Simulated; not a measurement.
Molecule: C2H3O (charge 0, doublet). SMILES: C1[CH]O1
Coordinates optimised at B3LYP-D3(BJ)/def2-TZVP:
```xyz
6

C     -0.0023     0.7447    -0.3759
O      0.0458     0.0944     0.8207
C      0.0483    -0.6990    -0.4192
H     -0.7822     1.4623    -0.6108
H     -0.8485    -1.2960    -0.5529
H      0.9884    -1.1956    -0.6312
```
Charge 0, spin multiplicity 2.

Wanted: enthalpy of formation at 298 K, in kcal/mol. Terms: dispersion terms only where a functional's name holds one; non-relativistic; LANL2DZ all-electron up to Ne; no spin-orbit coupling; UHF or UKS for open shells; valence correlation only. Basis-set limits of correlation are two-point, X^-3; Hartree-Fock from the larger set. The bracket is a focal-point correction in the basis named. First-principles rows: single points at B3LYP-D3(BJ) geometries, with unscaled harmonic terms from B3LYP/6-31G* at its own minima, enthalpies of formation by atomisation with measured atoms.

| species | coefficient | E at B3LYP/LANL2DZ, Eh | E at wB97M-V/def2-TZVPD, Eh | H(298 K) - E, kcal/mol |
|---|---|---|---|---|
| [CH]1CO1 | +1 | -153.07642 | -153.11609 | 30.30 |
| C atom | -2 | -37.85342 | -37.84643 | - |
| H atom | -3 | -0.49891 | -0.49411 | - |
| O atom | -1 | -75.08172 | -75.07806 | - |

The atoms take no thermal term, since their enthalpies of formation at 0 K are used: the result is the sum of coefficient times E, plus the molecule's thermal term, plus number times (enthalpy of formation minus H(298) - H(0)) over the atoms. Measured values of the atoms (G2/97 table in ASE), kcal/mol:

| atom | number | enthalpy of formation of the gas at 0 K | H(298) - H(0) of the element's standard state |
|---|---|---|---|
| C | 2 | 169.98 | 0.25 |
| H | 3 | 51.63 | 1.01 |
| O | 1 | 58.99 | 1.04 |

Coupled cluster is a level with limits of its own, used here on species with T1 under 0.025 (0.045 for open shells) and stable references: RI-MP2/CBS(cc-pVTZ,cc-pVQZ)+[CCSD(T)-MP2]/cc-pVTZ. Value to compare with, RI-MP2/CBS(cc-pVTZ,cc-pVQZ)+[CCSD(T)-MP2]/cc-pVTZ: 40.7 kcal/mol. 1 Eh = 627.5095 kcal/mol.

Work the quantity out at each level, and compare with RI-MP2/CBS(cc-pVTZ,cc-pVQZ)+[CCSD(T)-MP2]/cc-pVTZ.


- B3LYP/LANL2DZ: the sum of coefficient times E is -0.79113 Eh, or -496.44 kcal/mol; the thermal terms add 30.30; the atoms' measured terms add 549.27. Result: 83.1 kcal/mol. Its difference against RI-MP2/CBS(cc-pVTZ,cc-pVQZ)+[CCSD(T)-MP2]/cc-pVTZ is 42.4 kcal/mol.
- wB97M-V/def2-TZVPD: the sum of coefficient times E is -0.86284 Eh, or -541.44 kcal/mol; the thermal terms add 30.30; the atoms' measured terms add 549.27. Result: 38.1 kcal/mol. Its difference against RI-MP2/CBS(cc-pVTZ,cc-pVQZ)+[CCSD(T)-MP2]/cc-pVTZ is -2.6 kcal/mol.
